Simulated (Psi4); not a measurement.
# C2HClF (SMILES [H]/[C]=C(\F)Cl): UHF/aug-cc-pVDZ (sweep point 1)

Aim: the vertical electron affinity of C2HClF at UHF/aug-cc-pVDZ (sweep point 1), from 2 runs. 

The results are computed with Psi4 1.11.

**1. The molecule**

The species is C2HClF (5 atoms), meant as a doublet with charge 0. SMILES: `[H]/[C]=C(\F)Cl`. The coordinates come from a GFN2-xTB relaxation.

Bond lengths: C1–C2 1.280 Å, C2–F3 1.352 Å, C2–Cl4 1.746 Å, C1–H5 1.055 Å. Angles: C1–C2–F3 127.0°, C1–C2–Cl4 123.0°, F3–C2–Cl4 110.1°, C2–C1–H5 156.5°.

**2. A single-point energy at UHF/aug-cc-pVDZ (sweep point 1)**

c2hclf.inp reads:

```
memory 1.6 GB

molecule {
  0 2
  C      0.751550     0.212510     0.500250
  C     -0.283090    -0.090670    -0.190290
  F     -1.269540     0.744780    -0.586760
  Cl    -0.603770    -1.709150    -0.760330
  H      1.404850     0.842530     1.037140
  units angstrom
  symmetry c1
}

set {
  reference uhf
  puream    true
  scf_type  pk
  maxiter   150
}

energy_value, wavefunction = energy("scf/aug-cc-pVDZ", return_wfn=True)
print_variables()
```

Started as:

```
$ psi4 c2hclf.inp c2hclf.out -n 1
```

c2hclf.out:

```text
[...]
  Running in c1 symmetry.
[...]
  Nuclear repulsion =  139.407243681931760
[...]
  Multiplicity = 2
[...]
  Nalpha       = 20
  Nbeta        = 19
[...]
    Number of basis functions: 105
[...]
   @UHF iter   1:  -635.07720780281784   -5.76066e-01   3.38868e-03 ADIIS/DIIS
[...]
   @UHF iter  14:  -635.17105197392868   -2.12169e-07   7.73074e-07 DIIS
[...]
   @S^2 Observed:                9.063164275E-01
[...]
    Orbital Energies [Eh]
    ---------------------
    Alpha Occupied:
       1A   -104.862926     2A    -26.351350     3A    -11.400310
       4A    -11.295733     5A    -10.588990     6A     -8.058321
       7A     -8.053313     8A     -8.052311     9A     -1.660098
      10A     -1.178431    11A     -1.069593    12A     -0.841941
      13A     -0.750812    14A     -0.732320    15A     -0.711016
      16A     -0.598134    17A     -0.516919    18A     -0.496547
      19A     -0.440941    20A     -0.424064
    Alpha Virtual:
      21A      0.032551    22A      0.076395    23A      0.088131
      24A      0.100303    25A      0.111012    26A      0.129247
[...]
  @UHF Final Energy:  -635.17105197392868
   => Energetics <=
    Nuclear Repulsion Energy =            139.4072436819317602
    One-Electron Energy =               -1153.6181038936088044
    Two-Electron Energy =                 379.0398082377483320
    Total Energy =                       -635.1710519739287975
  UHF NO Occupations:
  HONO-2 :   18  A 1.9949962
  HONO-1 :   19  A 1.9276279
[...]
 Multipole Moments:
 ------------------------------------------------------------------------------------
     Multipole            Electronic (a.u.)      Nuclear  (a.u.)        Total (a.u.)
 ------------------------------------------------------------------------------------
 L = 1.  Multiply by 2.5417464519 to convert [e a0] to [Debye]
 Dipole X            :         -2.0054140            2.6217606            0.6163466
 Dipole Y            :         -0.9004312            1.1466603            0.2462291
 Dipole Z            :         -1.4110685            1.8372082            0.4261397
 Magnitude           :                                                    0.7887376
[...]
```

Run time: 4.2 s. Hardware: 1 thread of AMD EPYC 9R45 (Zen 5), shared host; peak memory 0.5 GiB.

**3. The singlet anion**

c2hclf.inp reads:

```
memory 1.6 GB

molecule system {
  -1 1
  C      0.751550     0.212510     0.500250
  C     -0.283090    -0.090670    -0.190290
  F     -1.269540     0.744780    -0.586760
  Cl    -0.603770    -1.709150    -0.760330
  H      1.404850     0.842530     1.037140
  symmetry c1
}

set basis aug-cc-pVDZ
set puream true
set scf_type pk

energy('scf')
```

Started as:

```
$ psi4 -i c2hclf.inp -o c2hclf.out -n 1
```

c2hclf.out:

```text
[...]
  Running in c1 symmetry.
[...]
  Nuclear repulsion =  139.407243681931760
[...]
  Multiplicity = 1
[...]
  Nalpha       = 20
  Nbeta        = 20
[...]
    Number of basis functions: 105
[...]
   @RHF iter   1:  -634.98678805422651   -4.85647e-01   5.26601e-03 ADIIS/DIIS
[...]
   @RHF iter   9:  -635.16553511047459   -1.33321e-07   8.69458e-07 DIIS
[...]
    Orbital Energies [Eh]
    ---------------------
    Doubly Occupied:
       1A   -104.643905     2A    -26.115309     3A    -11.145854
       4A    -10.972102     5A    -10.371212     6A     -7.838859
       7A     -7.835782     8A     -7.835719     9A     -1.429326
      10A     -0.946117    11A     -0.772273    12A     -0.592548
      13A     -0.500829    14A     -0.494790    15A     -0.470216
      16A     -0.359667    17A     -0.304404    18A     -0.276804
      19A     -0.139426    20A     -0.070899
[...]
  @RHF Final Energy:  -635.16553511047459
   => Energetics <=
    Nuclear Repulsion Energy =            139.4072436819317602
    One-Electron Energy =               -1162.9135524160365094
    Two-Electron Energy =                 388.3407736236302412
    Total Energy =                       -635.1655351104745932
[...]
 Multipole Moments:
 ------------------------------------------------------------------------------------
     Multipole            Electronic (a.u.)      Nuclear  (a.u.)        Total (a.u.)
 ------------------------------------------------------------------------------------
 L = 1.  Multiply by 2.5417464519 to convert [e a0] to [Debye]
 Dipole X            :         -3.5566095            2.6217606           -0.9348489
 Dipole Y            :         -1.5055379            1.1466603           -0.3588776
 Dipole Z            :         -2.4818685            1.8372082           -0.6446603
 Magnitude           :                                                    1.1909335
[...]
```

Wall time 3.3 s (1 thread of AMD EPYC 9R45 (Zen 5), shared host); peak memory 0.51 GiB.

**4. Results**

Level: UHF/aug-cc-pVDZ (sweep point 1).

| quantity | value |
| --- | --- |
| doublet C2HClF: total energy | -635.17105 Eh |
| doublet C2HClF: dipole moment | 2.00 D |
| doublet C2HClF: HOMO energy (highest over α and β) | -10.77 eV |
| doublet C2HClF: LUMO energy (lowest over α and β) | 0.89 eV |
| doublet C2HClF: ⟨S²⟩ | 0.906 |
| singlet anion: total energy | -635.16554 Eh |
| singlet anion: HOMO energy | -1.93 eV |
| singlet anion: LUMO energy | 4.20 eV |
| singlet anion: HOMO–LUMO gap (to an unbound level, set by the basis) | 6.13 eV |
| vertical electron affinity (to the singlet anion) | -0.150 eV |

**Reading.** The anion lies 0.15 eV (14.5 kJ/mol) above the neutral: the electron isn't bound at this level, and such a value depends on the basis. Hartree–Fock misses the correlation that binds many anions. ⟨S²⟩ (doublet C2HClF) is 0.91 where a pure doublet has 0.75: the reference is spin-contaminated.
